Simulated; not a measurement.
**B2+ (doublet): wave-function methods side by side, cc-pVDZ**

How much of the correlation energy of B2+ (doublet) does each wave-function method recover here?

The runs use an electronic-structure code, Gaussian basis; cc-pVDZ, core rule «outside noble gas», up to 2 orbitals frozen.

The runs, in order: UHF; CCSD(T) on ROHF; CCSD(T) on UHF; BCCD(T) on ROHF; CISD; CCSDT(Q) on ROHF; CCSDT(Q) on UHF; CISDTQ; CASSCF and MRCISD+Q, 5 electrons in 8 orbitals; CASSCF and NEVPT2, 5 electrons in 8 orbitals; Full CI.

17 further runs of the same task are left out: 3 for a known fault of the program, 5 that didn't finish, 9 set aside as unsound or not needed.

## 1. What is computed

The geometry is a PBE0/def2-TZVP stationary point (not a proven minimum) of the parent state, kept for this charge and spin.

2 atoms, charge 1, spin multiplicity 2.

Atoms are counted from 1 here; the program's logs count them from 0.

Bond lengths: B1–B2 1.562 Å.

## 2. UHF

Input file in.yaml:

```yaml
crystal:
  periodic: [false, false, false]
  atoms:
    - {symbol: B, position_ang: [0.000000, 0.000000, 0.000000]}
    - {symbol: B, position_ang: [0.000000, 0.000000, 1.561787]}
basis:
  gaussian: {orbitals: cc-pVDZ}
total_charge: 1
magnetization: {spin_polarized: true, initial_magnetization: 1}
hamiltonian: {xc: hf}
output: {orbitals: {seedname: orbitals}}
```

Launch:

```sh
> dft run in.yaml --threads 1 --pin off --events-out ev --progress --plain --max-ram 2393MiB
```

The runs that follow: CCSD(T) on ROHF; CCSD(T) on UHF; BCCD(T) on ROHF; CISD; CCSDT(Q) on ROHF; CCSDT(Q) on UHF; CISDTQ; CASSCF and MRCISD+Q, 5 electrons in 8 orbitals; CASSCF and NEVPT2, 5 electrons in 8 orbitals; Full CI.

**Question.** What will the summary of the whole plan be? Wanted: FCI below the RHF energy; RMP2 from FCI; UMP2 from FCI; RCCSD from FCI; RCCSD(T) from FCI; UCCSD(T) from FCI; RCCSDT(Q) from FCI; UCCSDT(Q) from FCI; NEVPT2 valence from FCI.

**Answer**, as computed:

| quantity | value |
| --- | --- |
| FCI below the RHF energy | -4.6196 eV |
| RMP2 from FCI | +150.4 kJ/mol |
| UMP2 from FCI | +115.6 kJ/mol |
| RCCSD from FCI | +34.8 kJ/mol |
| RCCSD(T) from FCI | +6.1 kJ/mol |
| UCCSD(T) from FCI | +21.0 kJ/mol |
| RCCSDT(Q) from FCI | +0.2 kJ/mol |
| UCCSDT(Q) from FCI | -0.2 kJ/mol |
| NEVPT2 valence from FCI | +23.7 kJ/mol |
| MRCISD+Q valence from FCI | 0.0 kJ/mol |
| levels within 1 kcal/mol (43 meV) | RCCSDT, UCCSDT, CISDTQ, RCCSDT(Q), UCCSDT(Q), MRCISD valence, MRCISD+Q valence |
| T1 diagnostic | 0.041 |
| effectively unpaired electrons | 1.78 |

In words: RCCSD(T) lands +6.1 kJ/mol from the yardstick (1.4 % of the correlation energy). CCSD(T) misses by +6.1 kJ/mol on the restricted determinant and by +21.0 kJ/mol on the unrestricted one; the two need not hold the same state or core. The occupations show some static correlation. Of the multireference levels listed MRCISD+Q valence comes nearest in total energy (0.0 kJ/mol), which doesn't show that its space is the better one. Coupled cluster took another determinant than the lowest Hartree-Fock one. These misses are within one basis, not against nature; the frozen cores of restricted and unrestricted runs differ, which can shift their rows.

Time and hardware: 11 timed runs behind this (inputs of 2 atoms) took 0.42 to 13 s of wall time each (median 2.8 s), on one thread of Intel Xeon Platinum 8375C. For example: BCCD(T)/cc-pVDZ, 2.1 s; CCSD(T)/cc-pVDZ (2 runs), 2.8 s each; CCSDT(Q)/cc-pVDZ (2 runs), 4.8 to 5.5 s each. Each time covers all that its run computed. The hosts were shared, so the times are rough. The program was a development build.
